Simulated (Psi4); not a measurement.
# C3H5NO (methoxyacetonitrile) at HSE06/def2-SVP

Aim: the vertical ionisation energy of C3H5NO (methoxyacetonitrile) at HSE06/def2-SVP, from 2 runs. 

The results are computed with Psi4 1.11.

4 further runs of the same task are left out: 3 that didn't finish, 1 set aside as unsound or not needed.

## 1. The molecule

C3H5NO has 10 atoms, charge 0, and is taken as a singlet. As SMILES, `COCC#N`. The coordinates come from a PBE0-D4/def2-TZVP relaxation. This is one conformer, not always the lowest.

Bond lengths: C1–O2 1.410 Å, O2–C3 1.392 Å, C3–C4 1.471 Å, C4–N5 1.149 Å, C1–H6 1.089 Å, C1–H7 1.096 Å, C1–H8 1.098 Å, C3–H9 1.092 Å, C3–H10 1.100 Å. Some angles: C1–O2–C3 113.3°, O2–C3–C4 113.0°, C3–C4–N5 179.1°, O2–C1–H6 106.8°, O2–C1–H7 111.5°, O2–C1–H8 111.1°, O2–C3–H9 107.5°, O2–C3–H10 111.9°, C4–C3–H9 108.5°, C4–C3–H10 107.8°.

## 2. A single-point energy at HSE06/def2-SVP

File run_ase.py:

```python
import numpy as np
from ase.calculators.psi4 import Psi4
from ase import Atoms

a = Atoms(['C', 'O', 'C', 'C', 'N', 'H', 'H', 'H', 'H', 'H'], positions=[
    [-1.341100, 0.199110, 0.152100],
    [-0.473260, -0.302690, -0.840000],
    [0.797320, -0.604320, -0.357810],
    [1.540660, 0.584770, 0.085690],
    [2.106760, 1.520210, 0.439110],
    [-2.304540, 0.364860, -0.326950],
    [-0.975200, 1.147050, 0.563190],
    [-1.463610, -0.521860, 0.970710],
    [1.353170, -1.076370, -1.170700],
    [0.759830, -1.310760, 0.484670],
])
calc = Psi4(atoms=a, method='hse06', basis='def2-SVP', memory='2200MB', num_threads=1, charge=0, multiplicity=1, label='calc')
calc.psi4.set_options({'puream': True, 'e_convergence': 1e-09, 'd_convergence': 1e-08, 'scf_type': 'pk', 'dft_radial_points': 99, 'dft_spherical_points': 590})
a.calc = calc

print(f'energy: {a.get_potential_energy():.6f} eV')
```

On the command line:

```bash
$ python run_ase.py
```

calc.dat, cut to the lines that bear on the results:

```text
[...]
  Running in c1 symmetry.
[...]
  Nuclear repulsion =  160.882146467237931
[...]
  Multiplicity = 1
[...]
  Nalpha       = 19
  Nbeta        = 19
[...]
    Number of basis functions: 95
[...]
   @RKS iter   1:  -246.58165585651798   -4.07643e-01   6.96869e-03 ADIIS/DIIS
[...]
   @RKS iter  12:  -246.80816965831070    1.98952e-12   4.20857e-09 DIIS
[...]
    Orbital Energies [Eh]
    ---------------------
    Doubly Occupied:
       1A    -19.227533     2A    -14.383124     3A    -10.320221
       4A    -10.276502     5A    -10.262780     6A     -1.074238
       7A     -0.915805     8A     -0.775828     9A     -0.683711
      10A     -0.547550    11A     -0.519157    12A     -0.515368
      13A     -0.441690    14A     -0.416427    15A     -0.370768
      16A     -0.359516    17A     -0.346484    18A     -0.329109
      19A     -0.290241
[...]
  @RKS Final Energy:  -246.80816965831070
   => Energetics <=
    Nuclear Repulsion Energy =            160.8821464672379307
    One-Electron Energy =                -652.6241628140642206
    Two-Electron Energy =                 270.7926318588528716
    DFT Exchange-Correlation Energy =     -25.8587851703373239
    Empirical Dispersion Energy =           0.0000000000000000
    VV10 Nonlocal Energy =                  0.0000000000000000
    Total Energy =                       -246.8081696583107316
[...]
 Multipole Moments:
 ------------------------------------------------------------------------------------
     Multipole            Electronic (a.u.)      Nuclear  (a.u.)        Total (a.u.)
 ------------------------------------------------------------------------------------
 L = 1.  Multiply by 2.5417464519 to convert [e a0] to [Debye]
 Dipole X            :          3.8596175           -4.5366545           -0.6770369
 Dipole Y            :          1.4707189           -2.4505091           -0.9797902
 Dipole Z            :         -0.9138203            1.0244646            0.1106444
 Magnitude           :                                                    1.1960811
[...]
```

Standard output:

```text
energy: -6715.992379 eV
```

It took 1.8 min on 1 thread of Intel Xeon Platinum 8259CL at 2.50GHz (Skylake/Cascade Lake), shared host; peak memory 1.1 GiB.

## 3. The doublet cation: energy and gradient at UHSE06/def2-SVP

File input.json:

```json
{
 "schema_name": "qcschema_input",
 "schema_version": 1,
 "molecule": {
  "schema_name": "qcschema_molecule",
  "schema_version": 2,
  "symbols": ["C", "O", "C", "C", "N", "H", "H", "H", "H", "H"],
  "geometry": [-2.53431171, 0.37626337, 0.28742734, -0.89433179, -0.5720012, -1.58736994, 1.50671643, -1.14199929, -0.6761629, 2.91142545, 1.10505515, 0.16193063, 3.98119941, 2.87278055, 0.82979764, -4.35494944, 0.68948547, -0.61784596, -1.84286092, 2.16761035, 1.06427486, -2.76582205, -0.98617248, 1.83437605, 2.5571207, -2.03404451, -2.21230237, 1.4358706, -2.47697742, 0.91589356],
  "molecular_charge": 1,
  "molecular_multiplicity": 2,
  "fix_symmetry": "c1",
  "fix_com": true,
  "fix_orientation": true
 },
 "driver": "gradient",
 "model": {
  "method": "hse06",
  "basis": "def2-SVP"
 },
 "keywords": {
  "reference": "uks",
  "puream": true,
  "e_convergence": 1e-09,
  "d_convergence": 1e-08,
  "scf_type": "pk",
  "dft_radial_points": 99,
  "dft_spherical_points": 590,
  "maxiter": 100
 }
}
```

On the command line:

```bash
$ psi4 --qcschema input.json -n 1 --memory 2200MB
```

stdout, cut to the lines that bear on the results:

```text
[...]
  Running in c1 symmetry.
[...]
  Nuclear repulsion =  160.882146590897634
[...]
  Multiplicity = 2
[...]
  Nalpha       = 19
  Nbeta        = 18
[...]
    Number of basis functions: 95
[...]
   @UKS iter   1:  -246.22256212129045   -4.85488e-02   6.49826e-03 ADIIS/DIIS
[...]
   @UKS iter  19:  -246.41314040602987    1.45519e-11   5.50227e-09 DIIS
[...]
   @S^2 Observed:                7.545356877E-01
[...]
  @UKS Final Energy:  -246.41314040602987
   => Energetics <=
    Nuclear Repulsion Energy =            160.8821465908976336
    One-Electron Energy =                -642.6525178750787290
    Two-Electron Energy =                 260.9063857935806254
    DFT Exchange-Correlation Energy =     -25.5491549154293871
    Empirical Dispersion Energy =           0.0000000000000000
    VV10 Nonlocal Energy =                  0.0000000000000000
    Total Energy =                       -246.4131404060298962
[...]
 Multipole Moments:
 ------------------------------------------------------------------------------------
     Multipole            Electronic (a.u.)      Nuclear  (a.u.)        Total (a.u.)
 ------------------------------------------------------------------------------------
 L = 1.  Multiply by 2.5417464519 to convert [e a0] to [Debye]
 Dipole X            :        -27.9392821           27.0460815           -0.8932006
 Dipole Y            :        -15.8677558           14.9292710           -0.9384848
 Dipole Z            :          7.1822008           -7.2668095           -0.0846087
 Magnitude           :                                                    1.2983527
[...]
  -Total Gradient:
     Atom            X                  Y                   Z
    ------   -----------------  -----------------  -----------------
       1        0.021855147560    -0.001235803857     0.026860296211
       2        0.013409132756    -0.005002932992    -0.029357633137
       3       -0.036622660061    -0.002270781779     0.013618806142
       4        0.017436393298     0.015304839494     0.003208491589
       5       -0.010487132148    -0.014518608158    -0.005030088327
       6        0.004584190919    -0.000949042773     0.003563759382
       7       -0.009548030977    -0.006819608200    -0.005303194266
       8       -0.006209822204     0.006721142021    -0.007270309343
       9       -0.001133879052     0.003676020805     0.005516395332
      10        0.006713823351     0.005084012446    -0.005808393532
[...]
```

It took 3.8 min on 1 thread of Intel Xeon Platinum 8259CL at 2.50GHz (Skylake/Cascade Lake), shared host; peak memory 1.1 GiB.

## 4. Outcome

Level: HSE06/def2-SVP.

| quantity | value |
| --- | --- |
| singlet C3H5NO: total energy | -246.80817 Eh |
| singlet C3H5NO: dipole moment | 3.04 D |
| singlet C3H5NO: HOMO energy | -7.90 eV |
| singlet C3H5NO: LUMO energy | -0.04 eV |
| singlet C3H5NO: HOMO–LUMO gap | 7.86 eV |
| doublet cation: total energy | -246.41314 Eh |
| doublet cation: HOMO energy (highest over α and β) | -14.81 eV |
| doublet cation: LUMO energy (lowest over α and β) | -13.55 eV |
| doublet cation: ⟨S²⟩ | 0.755 |
| doublet cation: largest force on an atom | 2.013 eV/Å |
| vertical ionisation energy (to the doublet cation) | 10.749 eV |

**Reading.** Removing an electron at fixed nuclei costs 10.75 eV (248 kcal/mol). −ε(HOMO) before ionisation, 7.90 eV, is 2.85 eV below this ionisation energy.
